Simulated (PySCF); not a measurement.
**NH3: NMR shifts at several levels of theory**

Aim: compute the NMR shifts of NH3 (`N`) at several levels, and see how far they spread and what each costs.

Computed with PySCF 2.14.0, with density-fitted response routines of our own, on a single molecule in the gas phase. Atoms count from 0, in the outputs and in this text.

### Step 1. The molecule as given

4 atoms, charge 0, multiplicity 1; geometry from: GFN2-xTB.

Bonds of the start (Å): N0–H1 1.01, N0–H2 1.01, N0–H3 1.01.

### Step 2. Nuclear shieldings: mPW1PW91/def2-TZVP

What the job is given:

```
{"job": {"kind": "nmr", "xc": "mPW1PW91", "basis": "def2-TZVP", "pop": false}, "charge": 0, "multiplicity": 1}
N      0.005567     0.002694     0.269341
H      0.924501    -0.196064    -0.106804
H     -0.630350    -0.700539    -0.086466
H     -0.289484     0.898682    -0.098925
```

Level: GIAO mPW1PW91/def2-TZVP NMR shielding, non-relativistic, gas phase.

On the command line:

```sh
$ OMP_NUM_THREADS=1 python probes_run.py task.json out
```

One launch serves the whole session: the jobs run in the order shown.

Standard output:

```text
coarse grid: 2928 points
cycle   1  E = -56.5398902412  dE = -8.852e-02  |g| = 3.838e-01  |ddm| = 1.093e+00
cycle   2  E = -56.5185578260  dE =  2.133e-02  |g| = 5.080e-01  |ddm| = 4.858e-01
cycle   3  E = -56.5721303346  dE = -5.357e-02  |g| = 1.645e-02  |ddm| = 2.689e-01
cycle   4  E = -56.5721822394  dE = -5.190e-05  |g| = 3.197e-03  |ddm| = 1.171e-02
cycle   5  E = -56.5721841933  dE = -1.954e-06  |g| = 2.982e-04  |ddm| = 2.260e-03
final grid: 27112 points
cycle   6  E = -56.5671768900  dE = -1.028e-05  |g| = 4.273e-03  |ddm| = 7.714e-03
cycle   7  E = -56.5671743151  dE =  2.575e-06  |g| = 5.619e-03  |ddm| = 4.825e-03
cycle   8  E = -56.5671804943  dE = -6.179e-06  |g| = 1.150e-04  |ddm| = 2.745e-03
cycle   9  E = -56.5671804972  dE = -2.866e-09  |g| = 2.673e-05  |ddm| = 8.517e-05
cycle  10  E = -56.5671804974  dE = -1.930e-10  |g| = 2.599e-06  |ddm| = 2.820e-05
converged SCF energy = -56.5671804974

GIAO shielding tensors (ppm)
atom      isotropic    diamagn.    paramagn.     s11        s22        s33       span
  0 N      266.607     315.259     -48.653    232.832    283.485    283.503     50.671
  1 H       32.168      30.632       1.535     26.610     27.550     42.342     15.732
  2 H       32.164      30.631       1.533     26.608     27.547     42.338     15.729
  3 H       32.165      30.631       1.534     26.609     27.547     42.339     15.730
```

It took 0.5 s on 1 thread, shared host.

Shifts follow as δ = σ(reference) − σ, with reference shieldings (ppm) from runs at the same level and on the same kind of geometry: 1H TMS 31.99, 15N NH3 266.6. The references are single molecules in the gas phase, so shifts against H2O, NH3, PH3, H3PO4 or CFCl3 are not on the usual liquid scales and can be off by tens of ppm. This molecule is itself the reference for 15N, where its shift is zero by definition. Atoms listed in one row are averaged.

```
     atoms             environment  σ (ppm)  δ (ppm)
H1, H2, H3  hydrogen on a nitrogen    32.17    -0.17
        N0  nitrogen bonded to 3 H    266.6      0.0
```

### Step 3. NMR shieldings: WP04/def2-TZVP

What the job is given:

```
{"job": {"kind": "nmr", "xc": "WP04", "basis": "def2-TZVP", "pop": false}, "charge": 0, "multiplicity": 1}
N      0.005567     0.002694     0.269341
H      0.924501    -0.196064    -0.106804
H     -0.630350    -0.700539    -0.086466
H     -0.289484     0.898682    -0.098925
```

Method: GIAO WP04/def2-TZVP NMR shielding, non-relativistic, gas phase.

Standard output:

```text
coarse grid: 2928 points
cycle   1  E = -57.8727834597  dE = -4.934e-02  |g| = 6.208e-01  |ddm| = 1.128e+00
cycle   2  E = -57.7700625143  dE =  1.027e-01  |g| = 9.144e-01  |ddm| = 8.310e-01
cycle   3  E = -57.9515208680  dE = -1.815e-01  |g| = 2.302e-02  |ddm| = 5.327e-01
cycle   4  E = -57.9516476228  dE = -1.268e-04  |g| = 4.579e-03  |ddm| = 1.841e-02
cycle   5  E = -57.9516516656  dE = -4.043e-06  |g| = 6.630e-04  |ddm| = 3.350e-03
final grid: 27112 points
cycle   6  E = -57.9453232791  dE = -1.714e-05  |g| = 5.733e-03  |ddm| = 1.134e-02
cycle   7  E = -57.9453155486  dE =  7.730e-06  |g| = 8.485e-03  |ddm| = 6.925e-03
cycle   8  E = -57.9453296500  dE = -1.410e-05  |g| = 1.964e-04  |ddm| = 4.151e-03
cycle   9  E = -57.9453296576  dE = -7.615e-09  |g| = 3.969e-05  |ddm| = 1.400e-04
cycle  10  E = -57.9453296579  dE = -3.470e-10  |g| = 2.664e-06  |ddm| = 3.404e-05
converged SCF energy = -57.9453296579

GIAO shielding tensors (ppm)
atom      isotropic    diamagn.    paramagn.     s11        s22        s33       span
  0 N      253.210     316.914     -63.704    220.891    269.360    269.379     48.487
  1 H       32.307      30.932       1.375     26.983     28.268     41.669     14.686
  2 H       32.303      30.931       1.372     26.981     28.264     41.665     14.684
  3 H       32.304      30.931       1.374     26.982     28.265     41.666     14.684
```

Wall time 0.5 s (1 thread, shared host).

In short: δ N0 0.0, H1 0.03 ppm (means over like atoms).

### Step 4. NMR shieldings: B97-2/def2-TZVP

What the job is given:

```
{"job": {"kind": "nmr", "xc": "B97-2", "basis": "def2-TZVP", "pop": false}, "charge": 0, "multiplicity": 1}
N      0.005567     0.002694     0.269341
H      0.924501    -0.196064    -0.106804
H     -0.630350    -0.700539    -0.086466
H     -0.289484     0.898682    -0.098925
```

With the program's defaults for keys left out, this is: GIAO B97-2/def2-TZVP NMR shielding, non-relativistic, gas phase.

Standard output:

```text
coarse grid: 2928 points
cycle   1  E = -56.5349788116  dE = -8.632e-02  |g| = 3.881e-01  |ddm| = 1.091e+00
cycle   2  E = -56.5093056654  dE =  2.567e-02  |g| = 5.296e-01  |ddm| = 5.104e-01
cycle   3  E = -56.5682379333  dE = -5.893e-02  |g| = 1.602e-02  |ddm| = 2.874e-01
cycle   4  E = -56.5682875230  dE = -4.959e-05  |g| = 3.441e-03  |ddm| = 1.208e-02
cycle   5  E = -56.5682897764  dE = -2.253e-06  |g| = 3.423e-04  |ddm| = 2.393e-03
final grid: 27112 points
cycle   6  E = -56.5621566537  dE = -1.663e-05  |g| = 9.863e-04  |ddm| = 1.121e-02
cycle   7  E = -56.5621567419  dE = -8.819e-08  |g| = 8.004e-04  |ddm| = 1.184e-03
cycle   8  E = -56.5621568545  dE = -1.127e-07  |g| = 2.524e-04  |ddm| = 5.054e-04
cycle   9  E = -56.5621568673  dE = -1.276e-08  |g| = 3.975e-05  |ddm| = 1.522e-04
cycle  10  E = -56.5621568677  dE = -3.640e-10  |g| = 2.523e-06  |ddm| = 3.416e-05
converged SCF energy = -56.5621568677

GIAO shielding tensors (ppm)
atom      isotropic    diamagn.    paramagn.     s11        s22        s33       span
  0 N      265.857     315.211     -49.354    232.218    282.668    282.686     50.468
  1 H       32.233      30.670       1.563     26.702     27.674     42.323     15.621
  2 H       32.230      30.669       1.561     26.700     27.670     42.318     15.618
  3 H       32.230      30.668       1.562     26.701     27.671     42.319     15.618
```

Run time: 0.5 s. Hardware: 1 thread, shared host.

This run: δ N0 0.0, H1 -0.16 ppm (means over like atoms).

### Step 5. Shielding tensors: BHandHLYP/def2-TZVP

What the job is given:

```
{"job": {"kind": "nmr", "xc": "BHandHLYP", "basis": "def2-TZVP", "pop": false}, "charge": 0, "multiplicity": 1}
N      0.005567     0.002694     0.269341
H      0.924501    -0.196064    -0.106804
H     -0.630350    -0.700539    -0.086466
H     -0.289484     0.898682    -0.098925
```

With the program's defaults for keys left out, this is: GIAO BHandHLYP/def2-TZVP NMR shielding, non-relativistic, gas phase.

Standard output:

```text
coarse grid: 2928 points
cycle   1  E = -56.5254767619  dE = -1.128e-01  |g| = 3.124e-01  |ddm| = 1.091e+00
cycle   2  E = -56.5287620184  dE = -3.285e-03  |g| = 3.037e-01  |ddm| = 3.258e-01
cycle   3  E = -56.5472026663  dE = -1.844e-02  |g| = 1.763e-02  |ddm| = 1.539e-01
cycle   4  E = -56.5472664042  dE = -6.374e-05  |g| = 2.944e-03  |ddm| = 1.110e-02
cycle   5  E = -56.5472687578  dE = -2.354e-06  |g| = 2.947e-04  |ddm| = 2.689e-03
final grid: 27112 points
cycle   6  E = -56.5446161780  dE = -4.641e-06  |g| = 2.398e-03  |ddm| = 5.809e-03
cycle   7  E = -56.5446161885  dE = -1.049e-08  |g| = 2.458e-03  |ddm| = 2.516e-03
cycle   8  E = -56.5446173505  dE = -1.162e-06  |g| = 6.820e-05  |ddm| = 1.143e-03
cycle   9  E = -56.5446173532  dE = -2.646e-09  |g| = 1.922e-05  |ddm| = 1.166e-04
cycle  10  E = -56.5446173534  dE = -2.047e-10  |g| = 4.029e-06  |ddm| = 3.978e-05
converged SCF energy = -56.5446173534

GIAO shielding tensors (ppm)
atom      isotropic    diamagn.    paramagn.     s11        s22        s33       span
  0 N      265.557     314.554     -48.997    232.640    282.006    282.026     49.386
  1 H       32.108      30.611       1.497     26.492     27.449     42.382     15.890
  2 H       32.104      30.610       1.495     26.490     27.445     42.377     15.887
  3 H       32.105      30.609       1.496     26.491     27.446     42.379     15.887
```

Wall time 0.5 s (1 thread, shared host).

This run: δ N0 0.0, H1 0.06 ppm (means over like atoms).

### Step 6. Shielding tensors: CAM-B3LYP/def2-TZVP

What the job is given:

```
{"job": {"kind": "nmr", "xc": "CAM-B3LYP", "basis": "def2-TZVP", "pop": false}, "charge": 0, "multiplicity": 1}
N      0.005567     0.002694     0.269341
H      0.924501    -0.196064    -0.106804
H     -0.630350    -0.700539    -0.086466
H     -0.289484     0.898682    -0.098925
```

With the program's defaults for keys left out, this is: GIAO CAM-B3LYP/def2-TZVP NMR shielding, non-relativistic, gas phase.

Standard output:

```text
coarse grid: 2928 points
cycle   1  E = -56.5307556341  dE = -1.084e-01  |g| = 3.527e-01  |ddm| = 1.105e+00
cycle   2  E = -56.5294593862  dE =  1.296e-03  |g| = 3.844e-01  |ddm| = 3.833e-01
cycle   3  E = -56.5583457825  dE = -2.889e-02  |g| = 1.875e-02  |ddm| = 1.837e-01
cycle   4  E = -56.5584104912  dE = -6.471e-05  |g| = 3.532e-03  |ddm| = 1.091e-02
cycle   5  E = -56.5584135825  dE = -3.091e-06  |g| = 4.018e-04  |ddm| = 2.764e-03
final grid: 27112 points
cycle   6  E = -56.5546897664  dE = -7.666e-06  |g| = 3.260e-03  |ddm| = 6.403e-03
cycle   7  E = -56.5546893416  dE =  4.247e-07  |g| = 3.623e-03  |ddm| = 3.250e-03
cycle   8  E = -56.5546917959  dE = -2.454e-06  |g| = 7.569e-05  |ddm| = 1.627e-03
cycle   9  E = -56.5546917981  dE = -2.243e-09  |g| = 2.203e-05  |ddm| = 9.939e-05
cycle  10  E = -56.5546917983  dE = -2.152e-10  |g| = 4.216e-06  |ddm| = 4.096e-05
converged SCF energy = -56.5546917983

GIAO shielding tensors (ppm)
atom      isotropic    diamagn.    paramagn.     s11        s22        s33       span
  0 N      268.201     314.159     -45.958    233.552    285.516    285.535     51.983
  1 H       32.132      30.625       1.507     26.569     27.482     42.344     15.775
  2 H       32.128      30.624       1.504     26.567     27.478     42.340     15.773
  3 H       32.129      30.624       1.505     26.568     27.479     42.341     15.773
```

Run time: 0.6 s. Hardware: 1 thread, shared host.

In short: δ N0 0.0, H1 -0.08 ppm (means over like atoms).

### Step 7. NMR shieldings: wB97X-D/def2-TZVP

What the job is given:

```
{"job": {"kind": "nmr", "xc": "wB97X-D", "basis": "def2-TZVP", "pop": false}, "charge": 0, "multiplicity": 1}
N      0.005567     0.002694     0.269341
H      0.924501    -0.196064    -0.106804
H     -0.630350    -0.700539    -0.086466
H     -0.289484     0.898682    -0.098925
```

Level: GIAO wB97X-D/def2-TZVP NMR shielding, non-relativistic, gas phase.

Standard output:

```text
coarse grid: 2928 points
cycle   1  E = -56.5407067574  dE = -1.201e-01  |g| = 3.426e-01  |ddm| = 1.103e+00
cycle   2  E = -56.5478468292  dE = -7.140e-03  |g| = 3.265e-01  |ddm| = 3.418e-01
cycle   3  E = -56.5679562854  dE = -2.011e-02  |g| = 1.897e-02  |ddm| = 1.439e-01
cycle   4  E = -56.5680373819  dE = -8.110e-05  |g| = 4.853e-03  |ddm| = 1.526e-02
cycle   5  E = -56.5680454634  dE = -8.082e-06  |g| = 5.540e-04  |ddm| = 5.625e-03
final grid: 27112 points
cycle   6  E = -56.5642358349  dE = -3.140e-05  |g| = 4.958e-03  |ddm| = 1.946e-02
cycle   7  E = -56.5642364724  dE = -6.374e-07  |g| = 4.837e-03  |ddm| = 4.872e-03
cycle   8  E = -56.5642407126  dE = -4.240e-06  |g| = 1.883e-04  |ddm| = 2.078e-03
cycle   9  E = -56.5642407436  dE = -3.101e-08  |g| = 6.057e-05  |ddm| = 5.637e-04
cycle  10  E = -56.5642407476  dE = -3.974e-09  |g| = 1.823e-05  |ddm| = 2.426e-04
cycle  11  E = -56.5642407480  dE = -3.672e-10  |g| = 2.457e-06  |ddm| = 9.620e-05
converged SCF energy = -56.5642407480

GIAO shielding tensors (ppm)
atom      isotropic    diamagn.    paramagn.     s11        s22        s33       span
  0 N      266.041     315.505     -49.465    232.713    282.699    282.710     49.998
  1 H       32.168      30.735       1.433     26.612     27.584     42.308     15.696
  2 H       32.166      30.736       1.430     26.611     27.582     42.304     15.693
  3 H       32.166      30.735       1.431     26.611     27.582     42.305     15.694
```

It took 0.6 s on 1 thread, shared host.

In short: δ N0 0.0, H1 -0.09 ppm (means over like atoms).

[end of part 1 of 2]
